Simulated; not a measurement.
The input, for the program:

```yaml
crystal:
  periodic: [false, false, false]
  atoms:
    - {symbol: Si, position_ang: [0.000000, -0.047963, 0.000000]}
    - {symbol: H, position_ang: [0.000000, 0.668233, -1.346969]}
    - {symbol: H, position_ang: [0.000000, 0.668233, 1.346969]}
basis:
  gaussian: {orbitals: 6-31G}
correlation: {active_space: {ras: {orbitals: [3, 0, 9], electrons: 6, max_holes: 4, max_particles: 4}, fixed_orbitals: true}}
output: {forces: true}
```

```sh
$ dft run in.yaml --threads 1 --pin off --events-out ev --progress --plain --max-ram 2393MiB
```

The program prints:

```
204 factors; integrals over basis functions are off by at most 2.1e-4 eV
mean field evaluation 1: about -7889.6656 eV, gradient 5.2e0 eV
mean field evaluation 2: about -7889.6655 eV, gradient 5.2e0 eV
mean field evaluation 4: about -7889.8482 eV, gradient 3.1e-1 eV
mean field evaluation 8: about -7889.8496 eV, gradient 4.8e-7 eV
mean field -7889.84958646 eV, -289.9466243704 hartree, gradient 2.1e-6 eV, S^2 0.000000; 0 other end points of the search recorded, 0 dependent functions left out
reference -7889.84958646 eV, -289.9466243704 hartree; 8, 8 occupied and 9, 9 virtual orbitals, 204 factors
state -7891.66346346 eV, -290.0132831207 hartree
the calculation of the forces begins
Total energy: -7891.66346346 eV, -290.0132831207 hartree
Atom 0 at     0.000000    -0.047963     0.000000 Å, force    -0.000000    -2.954986    -0.000000 eV/Å
Atom 1 at     0.000000     0.668233    -1.346969 Å, force     0.000000     1.477493     0.094514 eV/Å
Atom 2 at     0.000000     0.668233     1.346969 Å, force    -0.000000     1.477493    -0.094514 eV/Å
Dipole moment:     0.000000     0.347446     0.000000 e Å
```

Forces (eV/Å):
```
Si   0.000 -2.955  0.000
H    0.000  1.477  0.095
H    0.000  1.477 -0.095
```

Ran on 1 thread of Intel Xeon 6975P-C, shared host: 0.42 s wall, 0.13 GiB peak host memory.
